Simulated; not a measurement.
System: GeTe (R3m, No. 160, 2 atoms in the cell). Method: r²SCAN0 (PAW).

The input as run:

Input:
```yaml
crystal:
  lattice:
    - [2.0810647134, 1.2015031144, 3.4883900366]
    - [-2.0810647134, 1.2015031144, 3.4883900366]
    - [0.0, -2.403006703, 3.4883898733]
  atoms:
    - { symbol: Ge, position: [0.9988316563, 0.9988316563, 0.9988316563] }
    - { symbol: Te, position: [0.5221753437, 0.5221753437, 0.5221753437] }
basis:
  ecutwfc: 520
  ecutrho_ratio: 4
  xc_grid: 3
kpoints:
  mp_grid: { grid: [8, 8, 8] }
hamiltonian:
  xc: r2scan0
  dispersion: none
  pseudopotentials: { paw: { folder: ./paw }, kind: paw }
scf:
  occupations: { method: fermi_dirac, width: 0.01 }
  convergence: { dr2_threshold: 0.0000000002 }
output:
  forces: true
  stress: true
  eigenvalues: true
```

How many irreducible k-points, plane waves at Γ does the program set up, and what pressure does the run end with?

65 irreducible k-points, 1417 plane waves at Γ; P = 1.29 GPa, so the cell is compressed on average and its volume would grow at this level.

Output (set-up and result lines):

```
WARN output.stress: scf.exx.energy_threshold = 1e-6 eV is looser than the 2e-8 eV advised for a stress under a hybrid functional (1e-8 eV for each atom of the …
Crystal: 2 atoms, lattice volume = 52.334 Å³
Basis set: ecut = 520 eV, 1417 PW (Γ), exchange–correlation on 96×96×96 points (27 copies of the dense FFT grid, shifted against one another)
Bands: 19, of which v1, the nominal top of the filled ones, is band 15 counted from 1 (14 counted from 0)
Symmetry: 6 space group operations
Space group: R3m (ITA 160), of the structure as read, at distance tolerance 3.7e-5 Å
k-points: 65 of 512 (time reversal used)
Initial density: superposition of atomic densities (chi_scale 0.1, normalization cell, long waves kept (reshape's long-wave potential 0.00 eV rms))
Functional: x = r2scan, c = r2scan; τ floored in thin density (d = 2e-4 eV/Å³), warm-up for x = 0.75 r2scan + 0.25 exact, c = r2scan; τ floored in thin density (d = 2e-4 eV/Å³)
SCF iter   1: F=—  HF=-11297.786840 eV  |F-HF|=—  |Δ(HF+E_count)|=         —  Δρ=1.59e-2  dr2=9.22e-2  dr2_τ=1.31e-3
SCF iter   2: F=—  HF=-11297.832575 eV  |F-HF|=—  |Δ(HF+E_count)|=   4.57e-2  Δρ=8.37e-3  dr2=2.61e-2  dr2_τ=2.36e-4
  ...
Crystal: 2 atoms, lattice volume = 52.334 Å³
Initial density: handed on by an earlier stage of this run
Functional: x = 0.75 r2scan + 0.25 exact, c = r2scan; τ floored in thin density (d = 2e-4 eV/Å³)
Crystal: 2 atoms, lattice volume = 52.334 Å³
Crystal: 2 atoms, lattice volume = 52.334 Å³
SCF iter   2: F=—  HF=-11296.791274 eV  |F-HF|=—  |Δ(HF+E_count)|=  4.47e-10  Δρ=7.20e-7  dr2=2.42e-10  dr2_τ=2.50e-12
SCF iter   3: F=-11296.791274 eV  HF=-11296.791274 eV  |F-HF|=5.46e-12  |Δ(HF+E_count)|=  1.46e-11  Δρ=2.86e-7  dr2=3.09e-11  dr2_τ=4.26e-13
SCF 4 converged in 3 iterations: F = -11296.791274 eV  dr2 = 3.09e-11
Free energy (F): -11296.791274 eV
Internal energy: -11296.791274 eV  (E = F + TS)
E sigma→0 (E₀):  -11296.791274 eV
Fermi energy:    9.930629 eV
--- Forces (eV/Å), atoms counted from 1 ---
  atom   1  Ge     0.00000000     0.00000001    -0.29957304
  atom   2  Te     0.00000000    -0.00000001     0.29957659
--- Stress (GPa, compression-positive) ---
        1.076234       0.000000      -0.000000
        0.000000       1.076234      -0.000000
        0.000000      -0.000000       1.714497
  P = ⅓ Tr σ = 1.2890 GPa (12.890 kbar)
```

The PAW data were made under PBE.

Note: cell and atoms aren't relaxed at this level (largest force component 0.30 eV/Å, pressure 1.3 GPa).

The program is an electronic-structure code.
